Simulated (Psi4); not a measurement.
# C3H3NO (oxazole) at MP2/def2-SVP

What is the vertical ionisation energy of C3H3NO (oxazole) at MP2/def2-SVP? 

The results are computed with Psi4 1.11.

2 further runs of the same task are left out: 2 set aside as unsound or not needed.

**1. The system as given**

C3H3NO: 8 atoms, total charge 0, spin state singlet. SMILES: `c1cocn1`. Geometry: relaxed at PBE0-D4/def2-TZVP.

Bond lengths: C1–C2 1.348 Å, C2–O3 1.358 Å, O3–C4 1.344 Å, C1–N5 1.382 Å, C4–N5 1.285 Å, C1–H6 1.078 Å, C2–H7 1.076 Å, C4–H8 1.079 Å. Some angles: C1–C2–O3 107.9°, C2–C1–N5 109.0°, C2–O3–C4 104.3°, O3–C4–N5 114.7°, C1–N5–C4 104.2°, C1–C2–H7 135.2°, O3–C2–H7 117.0°, C2–C1–H6 129.0°, N5–C1–H6 122.1°, O3–C4–H8 116.9°.

**2. The energy at MP2/def2-SVP**

c3h3no.xyz

```xyz
8
C3H3NO
C     -0.061900     0.929600     0.395600
C      1.003400     0.196300     0.014100
O      0.543600    -0.991000    -0.459600
C     -0.792200    -0.904500    -0.335200
N     -1.214100     0.202900     0.162800
H     -0.086300     1.920900     0.818200
H      2.069100     0.345200     0.007300
H     -1.369200    -1.756600    -0.659100
```

run.py

```python
import numpy as np
from ase.calculators.psi4 import Psi4
from ase.io import read

atoms = read('c3h3no.xyz')
calc = Psi4(atoms=atoms, method='mp2', basis='def2-SVP', memory='1600MB', num_threads=1, charge=0, multiplicity=1, label='psi4-calc')
calc.psi4.set_options({'puream': True, 'e_convergence': 1e-09, 'd_convergence': 1e-08, 'scf_type': 'pk', 'num_frozen_docc': 5, 'mp2_type': 'conv'})
atoms.calc = calc

print(f'energy: {atoms.get_potential_energy():.6f} eV')
```

Run with:

```sh
$ python run.py
```

psi4-calc.dat:

```text
[...]
  Running in c1 symmetry.
[...]
  Nuclear repulsion =  164.211462562789649
[...]
  Multiplicity = 1
[...]
  Nalpha       = 18
  Nbeta        = 18
[...]
    Number of basis functions: 85
[...]
   @RHF iter   1:  -244.36532632376927   -2.46608e-01   4.34344e-03 ADIIS/DIIS
[...]
   @RHF iter  13:  -244.44488246169161   -1.06297e-11   7.98267e-09 DIIS
[...]
    Orbital Energies [Eh]
    ---------------------
    Doubly Occupied:
       1A    -20.639711     2A    -15.566556     3A    -11.339593
       4A    -11.302184     5A    -11.267878     6A     -1.488408
       7A     -1.230658     8A     -1.033171     9A     -0.847314
      10A     -0.816743    11A     -0.759532    12A     -0.669565
      13A     -0.634759    14A     -0.601524    15A     -0.586450
      16A     -0.464992    17A     -0.460223    18A     -0.353335
[...]
  @RHF Final Energy:  -244.44488246169161
   => Energetics <=
    Nuclear Repulsion Energy =            164.2114625627896487
    One-Electron Energy =                -657.1874969828594431
    Two-Electron Energy =                 248.5311519583782172
    Total Energy =                       -244.4448824616916056
[...]
 Multipole Moments:
 ------------------------------------------------------------------------------------
     Multipole            Electronic (a.u.)      Nuclear  (a.u.)        Total (a.u.)
 ------------------------------------------------------------------------------------
 L = 1.  Multiply by 2.5417464519 to convert [e a0] to [Debye]
 Dipole X            :         -0.2314285            0.8217875            0.5903591
 Dipole Y            :         -0.9448287            0.8734873           -0.0713414
 Dipole Z            :         -0.3859816            0.3168133           -0.0691682
 Magnitude           :                                                    0.5986632
[...]
	SCS-MP2 Total Energy (a.u.)        :  -245.15057153977307
	SOS-MP2 Total Energy (a.u.)        :  -245.13910402428525
	SCSN-MP2 Total Energy (a.u.)       :  -244.78739170119766
[...]
	SOS-PI-MP2 Total Energy (a.u.)     :  -245.19250568294629
[...]
	MP2 Total Energy (a.u.)            :  -245.17350657074871
[...]
```

On the terminal:

```text
energy: -6671.510930 eV
```

Run time: 4.2 s. Hardware: 1 thread of Intel Xeon Platinum 8488C (Sapphire Rapids), shared host; peak memory 0.42 GiB.

**3. The doublet cation**

c3h3no.xyz is that of step 2.

job.py

```python
import psi4

psi4.set_memory(1600000000)
psi4.set_num_threads(1)
psi4.set_output_file('output.dat', False)

with open('c3h3no.xyz') as f:
    atoms = ''.join(f.readlines()[2:])
mol = psi4.geometry('1 2\n' + atoms + 'symmetry c1')

options = {'basis': 'def2-SVP', 'reference': 'uhf', 'puream': True, 'e_convergence': 1e-09, 'd_convergence': 1e-08, 'scf_type': 'pk', 'num_frozen_docc': 5, 'mp2_type': 'conv', 'maxiter': 200}
psi4.set_options(options)

E, wfn = psi4.energy("mp2", return_wfn=True)
print('E =', round(E, 9))
```

Run with:

```sh
$ python job.py
```

output.dat:

```text
[...]
  Running in c1 symmetry.
[...]
  Nuclear repulsion =  164.211462562789649
[...]
  Multiplicity = 2
[...]
  Nalpha       = 18
  Nbeta        = 17
[...]
    Number of basis functions: 85
[...]
   @UHF iter   1:  -244.03268973631535    8.60287e-02   4.74588e-03 ADIIS/DIIS
[...]
   @UHF iter  20:  -244.13252385477378   -2.67164e-12   6.16416e-09 DIIS
[...]
   @S^2 Observed:                7.952232425E-01
[...]
    Orbital Energies [Eh]
    ---------------------
    Alpha Occupied:
       1A    -20.903295     2A    -15.823248     3A    -11.629310
       4A    -11.621427     5A    -11.585622     6A     -1.768202
       7A     -1.504352     8A     -1.347236     9A     -1.129366
      10A     -1.096868    11A     -1.030583    12A     -0.951972
      13A     -0.906144    14A     -0.872083    15A     -0.857155
      16A     -0.723039    17A     -0.713916    18A     -0.674959
    Alpha Virtual:
      19A     -0.147447    20A     -0.045573    21A      0.004317
      22A      0.030762    23A      0.031965    24A      0.058784
      25A      0.123911    26A      0.143903    27A      0.220554
[...]
  @UHF Final Energy:  -244.13252385477378
   => Energetics <=
    Nuclear Repulsion Energy =            164.2114625627896487
    One-Electron Energy =                -647.2598056246164333
    Two-Electron Energy =                 238.9158192070530333
    Total Energy =                       -244.1325238547737797
  UHF NO Occupations:
  HONO-2 :   16  A 1.9972005
  HONO-1 :   17  A 1.9826968
[...]
 Multipole Moments:
 ------------------------------------------------------------------------------------
     Multipole            Electronic (a.u.)      Nuclear  (a.u.)        Total (a.u.)
 ------------------------------------------------------------------------------------
 L = 1.  Multiply by 2.5417464519 to convert [e a0] to [Debye]
 Dipole X            :          0.1663260            0.8217875            0.9881135
 Dipole Y            :         -0.3950796            0.8734873            0.4784077
 Dipole Z            :         -0.1788036            0.3168133            0.1380097
 Magnitude           :                                                    1.1064759
[...]
	SCS-MP2 Total Energy (a.u.)        :  -244.78835439026349
	SOS-MP2 Total Energy (a.u.)        :  -244.72835365238754
	SCSN-MP2 Total Energy (a.u.)       :  -244.44932775075881
[...]
	SOS-PI-MP2 Total Energy (a.u.)     :  -244.82765861865650
[...]
	MP2 Total Energy (a.u.)            :  -244.80905089974644
[...]
```

The script printed:

```text
E = -244.8090509
```

Wall time 4.8 s (1 thread of Intel Xeon Platinum 8488C (Sapphire Rapids), shared host); peak memory 0.4 GiB.

**4. Results**

Level: MP2/def2-SVP, 5 core orbitals frozen.

| quantity | value |
| --- | --- |
| singlet C3H3NO: total energy | -245.17351 Eh |
| singlet C3H3NO: HOMO energy (Hartree–Fock orbitals) | -9.61 eV |
| singlet C3H3NO: LUMO energy (Hartree–Fock orbitals) | 4.02 eV |
| singlet C3H3NO: HOMO–LUMO gap (Hartree–Fock orbitals) | 13.63 eV |
| singlet C3H3NO: correlation energy (5 core orbitals frozen) | -728.6 mEh |
| doublet cation: total energy | -244.80905 Eh |
| doublet cation: HOMO energy (Hartree–Fock orbitals) (highest over α and β) | -18.37 eV |
| doublet cation: LUMO energy (Hartree–Fock orbitals) (lowest over α and β) | -7.43 eV |
| doublet cation: correlation energy (5 core orbitals frozen) | -676.5 mEh |
| doublet cation: ⟨S²⟩ of the reference determinant | 0.795 |
| vertical ionisation energy (to the doublet cation) | 9.917 eV |

In words: Removing an electron at fixed nuclei costs 9.92 eV (229 kcal/mol).
